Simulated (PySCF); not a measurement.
Numbering as in the mapped SMILES `[CH2:1]=[CH:2][CH:3]([Cl:4])[CH:5]=[CH2:6]`. Each H is labelled by its parent atom. Ha(C1), Ha(C6) are cis to C3; Hb(C1), Hb(C6) are trans to C3.

Geometry: GFN2-xTB; GIAO shifts from PySCF, gas phase, non-relativistic, averaged over equivalent atoms.

At B97-2/6-31G* (102 basis functions, 9.4 s wall time on 1 thread of an Arm Neoverse V1, shared host):
```json
{"atoms": "C2/C5", "δ (ppm)": "129.1"}
{"atoms": "C1/C6", "δ (ppm)": "109.8"}
{"atoms": "C3", "δ (ppm)": "66.7"}
{"atoms": "H(C2)/H(C5)", "δ (ppm)": "6.05"}
{"atoms": "Ha(C1)/Ha(C6)", "δ (ppm)": "5.26"}
{"atoms": "Hb(C1)/Hb(C6)", "δ (ppm)": "5.11"}
{"atoms": "H(C3)", "δ (ppm)": "4.81"}
```

Scale: TMS for ¹³C (σref 195.47) and ¹H (σref 32.53) (reference shieldings calculated alike).

Predict the values at PBE0/pcSseg-1 on the same geometry.

Results:


```tsv
atoms	δ at PBE0/pcSseg-1	change
C2/C5	147.0	+17.9
C1/C6	123.3	+13.5
C3	72.2	+5.5
H(C2)/H(C5)	6.15	+0.10
Ha(C1)/Ha(C6)	5.54	+0.28
Hb(C1)/Hb(C6)	5.40	+0.29
H(C3)	4.54	-0.27
```

Referencing at the same level of theory: TMS for ¹³C (186.93 ppm) and ¹H (31.72 ppm).

The largest change is at C2/C5 (alkene CH). Cost: 144 basis functions, 19 s wall time on 1 thread of an Arm Neoverse V1, shared host. The order of the carbon signals is the same at both levels.

Carbons that carry Cl, above all several Cl atoms, come out too deshielded, partly because spin–orbit coupling is missing.
